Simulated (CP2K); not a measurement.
# AlO (oxoaluminum) at PM6, part 2 of 2

CP2K 2026.2.

### Step 3. The singlet cation

The input, gas.inp:

```
&GLOBAL
  PROJECT gas
  RUN_TYPE ENERGY
  PRINT_LEVEL MEDIUM
&END GLOBAL

&FORCE_EVAL
  METHOD QS
  &DFT
    CHARGE 1
    MULTIPLICITY 1
    &QS
      METHOD PM6
      EPS_DEFAULT 1.0E-10
      &SE
        &COULOMB
          CUTOFF [angstrom] 50
          RC_RANGE [angstrom] 0
        &END COULOMB
        &EXCHANGE
          CUTOFF [angstrom] 50
          RC_RANGE [angstrom] 0
        &END EXCHANGE
      &END SE
    &END QS
    &POISSON
      PERIODIC NONE
      POISSON_SOLVER ANALYTIC
    &END POISSON
    &SCF
      SCF_GUESS ATOMIC
      EPS_SCF 1.0E-06
      MAX_SCF 40
      &OT ON
        MINIMIZER DIIS
        PRECONDITIONER FULL_SINGLE_INVERSE
      &END OT
      &OUTER_SCF
        EPS_SCF 1.0E-06
        MAX_SCF 5
      &END OUTER_SCF
    &END SCF
    &PRINT
      &MOMENTS
        PERIODIC F
        REFERENCE COM
        MAX_MOMENT 1
      &END MOMENTS
      &MO_CUBES
        NLUMO 3
        NHOMO -1
        WRITE_CUBE F
      &END MO_CUBES
      &HIRSHFELD OFF
      &END HIRSHFELD
    &END PRINT
  &END DFT
  &SUBSYS
    &CELL
      ABC [angstrom] 8 8 9.6
      PERIODIC NONE
    &END CELL
    &COORD
      O      4.000000     4.000000     3.990055
      Al     4.000000     4.000000     5.609945
    &END COORD
  &END SUBSYS
&END FORCE_EVAL
```

The run is started by

```sh
$ OMP_NUM_THREADS=1 cp2k.psmp -i gas.inp -o gas.out
```

Log:

```text
CP2K| version string:                                       CP2K version 2026.2
 CP2K| Input file name                                                   gas.inp

 GLOBAL| Basis set file name                                           BASIS_SET
 GLOBAL| Potential file name                                           POTENTIAL
 GLOBAL| Coordinate file name                                      __STD_INPUT__
 GLOBAL| Method name                                                        CP2K
 GLOBAL| Project name                                                        gas
 GLOBAL| Run type                                                         ENERGY
 GLOBAL| FFT library                                                       FFTW3
 GLOBAL| Diagonalization library                                       ScaLAPACK
 GLOBAL| Global print level                                               MEDIUM
 GLOBAL| Total number of message passing processes                             1
 GLOBAL| Number of threads for this process                                    1
 GLOBAL| CPU model name                                                  UNKNOWN

 CELL| Volume [angstrom^3]:                                           614.400000
 CELL| Vector a [angstrom]:       8.000     0.000     0.000   |a| =     8.000000
 CELL| Vector b [angstrom]:       0.000     8.000     0.000   |b| =     8.000000
 CELL| Vector c [angstrom]:       0.000     0.000     9.600   |c| =     9.600000
 CELL| Angle (b,c), alpha [degree]:                                    90.000000
 CELL| Angle (a,c), beta  [degree]:                                    90.000000
 CELL| Angle (a,b), gamma [degree]:                                    90.000000
 CELL| Numerically orthorhombic:                                             YES
 CELL| Periodicity                                                          NONE

 GENERATE|  Preliminary Number of Bonds generated:                             0
 GENERATE|  Achieved consistency in connectivity generation.

                                   2008 - 2015

 SEMIEMPIRICAL|                             Coulomb Integral cutoff/taper values
 SEMIEMPIRICAL| Cutoff [a.u.]                                             94.486
 SEMIEMPIRICAL| Taper  [a.u.]                                             94.486
 SEMIEMPIRICAL| Range  [a.u.]                                              0.000

 SEMIEMPIRICAL|                            Exchange Integral cutoff/taper values
 SEMIEMPIRICAL| Cutoff [a.u.]                                             94.486
 SEMIEMPIRICAL| Taper  [a.u.]                                             94.486
 SEMIEMPIRICAL| Range  [a.u.]                                              0.000

 ATOMIC KIND INFORMATION

  1. Atomic kind: O                                     Number of atoms:       1

     Orbital Basis Set                                             Oxygen_STO-6G

       Number of orbital shell sets:                                           2
       Number of orbital shells:                                               2
       Number of primitive Cartesian functions:                               12
       Number of Cartesian basis functions:                                    4
       Number of spherical basis functions:                                    4
       Norm type:                                                              2

     AE Potential information for                                         Oxygen
       Gaussian exponent of the core charge distribution:               3.753049
       Electronic configuration (s p d ...):                       2   4   0   0

  2. Atomic kind: Al                                    Number of atoms:       1

     Orbital Basis Set                                          Aluminium_STO-6G

       Number of orbital shell sets:                                           3
       Number of orbital shells:                                               3
       Number of primitive Cartesian functions:                               18
       Number of Cartesian basis functions:                                   10
       Number of spherical basis functions:                                    9
       Norm type:                                                              2

     AE Potential information for                                      Aluminium
       Gaussian exponent of the core charge distribution:               1.436369
       Electronic configuration (s p d ...):                       2   1   0   0

 MOLECULE KIND INFORMATION

 All atoms are their own molecule, skipping detailed information

 TOTAL NUMBERS AND MAXIMUM NUMBERS

  Total number of            - Atomic kinds:                                   2
                             - Atoms:                                          2
                             - Shell sets:                                     5
                             - Shells:                                         5
                             - Primitive Cartesian functions:                 30
                             - Cartesian basis functions:                     14
                             - Spherical basis functions:                     13

  Maximum angular momentum of the orbital basis functions:                     2

 MODULE QUICKSTEP: ATOMIC COORDINATES IN ANGSTROM

   Atom Kind Element         X             Y             Z       Z(eff)     Mass
      1    1 O     8      4.000000      4.000000      3.990055   6.0000  15.9994
      2    2 Al   13      4.000000      4.000000      5.609945   3.0000  26.9815

 SCF PARAMETERS         Density guess:                                    ATOMIC
                        --------------------------------------------------------
                        max_scf:                                              40
                        max_scf_history:                                       0
                        max_diis:                                              4
                        --------------------------------------------------------
                        eps_scf:                                        1.00E-06
                        eps_scf_history:                                0.00E+00
                        eps_diis:                                       0.00E+00
                        eps_eigval:                                     1.00E-05
                        --------------------------------------------------------
                        level_shift [a.u.]:                             0.000000
                        --------------------------------------------------------
                        Outer loop SCF in use
                        No variables optimised in outer loop
                        eps_scf                                         1.00E-06
                        max_scf                                                5
                        No outer loop optimization
                        step_size                                       5.00E-01

 PW_GRID| Information for grid number                                          1
 PW_GRID| Cutoff [a.u.]                                                      1.0
 PW_GRID| spherical cutoff:                                                   NO
 PW_GRID|   Bounds   1             -4       3                Points:           8
 PW_GRID|   Bounds   2             -4       3                Points:           8
 PW_GRID|   Bounds   3             -4       4                Points:           9
 PW_GRID| Volume element (a.u.^3)   7.198         Volume (a.u.^3)      4146.1768
 PW_GRID| Grid span                                                    FULLSPACE

 POISSON| Solver                                                        ANALYTIC
 POISSON| Periodicity                                                       NONE

 Extrapolation method: initial_guess

 Number of electrons:                                                          8
 Number of occupied orbitals:                                                  4
 Number of molecular orbitals:                                                 4

 Number of orbital functions:                                                 13
 Number of independent orbital functions:                                     13

 SCF WAVEFUNCTION OPTIMIZATION

  ----------------------------------- OT ---------------------------------------
  Minimizer      : DIIS                : direct inversion
                                         in the iterative subspace
                                         using   7 DIIS vectors
                                         safer DIIS on
  Preconditioner : FULL_SINGLE_INVERSE : inversion of
                                         H + eS - 2*(Sc)(c^T*H*c+const)(Sc)^T
  Precond_solver : DEFAULT
  stepsize       :    0.08000000                  energy_gap     :    0.08000000
  eps_taylor     :   0.10000E-15                  max_taylor     :             4
  ----------------------------------- OT ---------------------------------------

  Step     Update method      Time    Convergence         Total energy    Change
  ------------------------------------------------------------------------------
     1 OT DIIS     0.80E-01    0.0     0.62057754       -11.1144790761 -1.11E+01
     2 OT DIIS     0.80E-01    0.0     0.30791050       -11.8640848155 -7.50E-01
     3 OT DIIS     0.80E-01    0.0     0.15620127       -12.0353337108 -1.71E-01
     4 OT DIIS     0.80E-01    0.0     0.10508872       -12.1090818355 -7.37E-02
     5 OT DIIS     0.80E-01    0.0     0.05104080       -12.1324011418 -2.33E-02
     6 OT DIIS     0.80E-01    0.0     0.02614926       -12.1521617774 -1.98E-02
     7 OT DIIS     0.80E-01    0.0     0.01348352       -12.1543272959 -2.17E-03
     8 OT DIIS     0.80E-01    0.0     0.00670126       -12.1551229399 -7.96E-04
     9 OT DIIS     0.80E-01    0.0     0.00410797       -12.1555256617 -4.03E-04
    10 OT DIIS     0.80E-01    0.0     0.00272540       -12.1556136136 -8.80E-05
    11 OT DIIS     0.80E-01    0.0     0.00156860       -12.1556939233 -8.03E-05
    12 OT DIIS     0.80E-01    0.0     0.00121035       -12.1557164367 -2.25E-05
    13 OT DIIS     0.80E-01    0.0     0.00079369       -12.1557434125 -2.70E-05
    14 OT DIIS     0.80E-01    0.0     0.00051891       -12.1557525270 -9.11E-06
    15 OT DIIS     0.80E-01    0.0     0.00027981       -12.1557573916 -4.86E-06
    16 OT DIIS     0.80E-01    0.0     0.00012250       -12.1557580459 -6.54E-07
    17 OT DIIS     0.80E-01    0.0     0.00008953       -12.1557581433 -9.74E-08
    18 OT DIIS     0.80E-01    0.0     0.00004143       -12.1557582331 -8.98E-08
    19 OT DIIS     0.80E-01    0.0     0.00002506       -12.1557582460 -1.30E-08
    20 OT DIIS     0.80E-01    0.0     0.00001651       -12.1557582515 -5.46E-09
    21 OT DIIS     0.80E-01    0.0     0.00001120       -12.1557582541 -2.65E-09
    22 OT DIIS     0.80E-01    0.0     0.00000882       -12.1557582554 -1.23E-09
    23 OT DIIS     0.80E-01    0.0     0.00000701       -12.1557582563 -9.25E-10
    24 OT DIIS     0.80E-01    0.0     0.00000483       -12.1557582572 -9.44E-10
    25 OT DIIS     0.80E-01    0.0     0.00000299       -12.1557582577 -4.14E-10
    26 OT DIIS     0.80E-01    0.0     0.00000225       -12.1557582578 -1.05E-10
    27 OT DIIS     0.80E-01    0.0     0.00000127       -12.1557582578 -8.23E-11
    28 OT DIIS     0.80E-01    0.0     0.00000063       -12.1557582579 -2.04E-11

  *** SCF run converged in    28 steps ***

  Core-core repulsion energy [eV]:                            120.37517967470592
  Core Hamiltonian energy [eV]:                              -551.04627408690021
  Two-electron integral energy [eV]:                          199.79218077959342
  Electronic energy [eV]:                                    -451.15018369710361

  Total energy [eV]:                                         -330.77500402239764

  Atomic reference energy [eV]:                               341.21897785264872
  Heat of formation [kcal/mol]:                               240.84377714961425

  outer SCF iter =    1 RMS gradient =   0.63E-06 energy =        -12.1557582579
  outer SCF loop converged in   1 iterations or   28 steps

 POPULATION ANALYSIS

  # Atom   Element   Kind        Atomic population                    Net charge
       1      O         1                 6.399795                     -0.399795
       2      Al        2                 1.600205                      1.399795
 # Total charge                           8.000000                      1.000000

 SE_DIPOLE| Dipole type                                             non-periodic
 SE_DIPOLE| Moment [a.u.]          -0.00000285       0.00000137      -3.24961920
 SE_DIPOLE| Moment [Debye]         -0.00000725       0.00000348      -8.25970735
 SE_DIPOLE| Derivative [a.u.]       0.00000000       0.00000000       0.00000000

 *** WARNING in qs_scf_post_se.F:140 :: Printing of MO cube files not ***
 *** implemented for Semi-Empirical method.                           ***

 ENERGY| Total FORCE_EVAL ( QS ) energy [hartree]            -12.155758257869744

 MEMORY| Estimated peak process memory [MiB]                                 139

 -------------------------------------------------------------------------------
 ----                             MULTIGRID INFO                            ----
 -------------------------------------------------------------------------------
 total grid count     :           930              cutoff [a.u.]            1.00

 -------------------------------------------------------------------------------
 -                                                                             -
 -                                T I M I N G                                  -
 -                                                                             -
 -------------------------------------------------------------------------------
 SUBROUTINE                       CALLS  ASD         SELF TIME        TOTAL TIME
                                MAXIMUM       AVERAGE  MAXIMUM  AVERAGE  MAXIMUM
 CP2K                                 1  1.0    0.002    0.002    0.154    0.154
 qs_energies                          1  2.0    0.000    0.000    0.149    0.149
 scf_env_do_scf                       1  3.0    0.000    0.000    0.147    0.147
 scf_env_do_scf_inner_loop           28  4.0    0.001    0.001    0.143    0.143
 qs_scf_new_mos                      28  5.0    0.000    0.000    0.131    0.131
 qs_scf_loop_do_ot                   28  6.0    0.000    0.000    0.131    0.131
 ot_scf_mini                         28  7.0    0.000    0.000    0.125    0.125
 dbcsr_multiply_generic             590 10.2    0.008    0.008    0.114    0.114
 ot_mini                             28  8.0    0.000    0.000    0.086    0.086
 qs_ot_get_derivative                28  9.0    0.000    0.000    0.072    0.072
 qs_ot_get_derivative_diag           27 10.0    0.000    0.000    0.055    0.055
 make_m2s                          1180 11.2    0.004    0.004    0.049    0.049
 multiply_cannon                    590 11.2    0.019    0.019    0.030    0.030
 qs_ot_get_p                         29  7.9    0.000    0.000    0.028    0.028
 make_images                       1180 12.2    0.010    0.010    0.026    0.026
 -------------------------------------------------------------------------------

 -------------------------------------------------------------------------------
```

Run time: 0.34 s. Hardware: 1 thread of Arm Neoverse V2, shared host.

### Step 4. Results

What follows sums up all 2 parts.

At PM6:

```
                                          quantity           value
                         doublet AlO: total energy    -12.52180 Eh
                        doublet AlO: dipole moment          4.50 D
                    doublet AlO: heat of formation   11.1 kcal/mol
                      singlet cation: total energy    -12.15576 Eh
                 singlet cation: heat of formation  240.8 kcal/mol
vertical ionisation energy (to the singlet cation)        9.960 eV
```

In words: The vertical ionisation energy comes to 9.96 eV (230 kcal/mol). Only the singlet of the ionised species was computed; a triplet could lie lower.
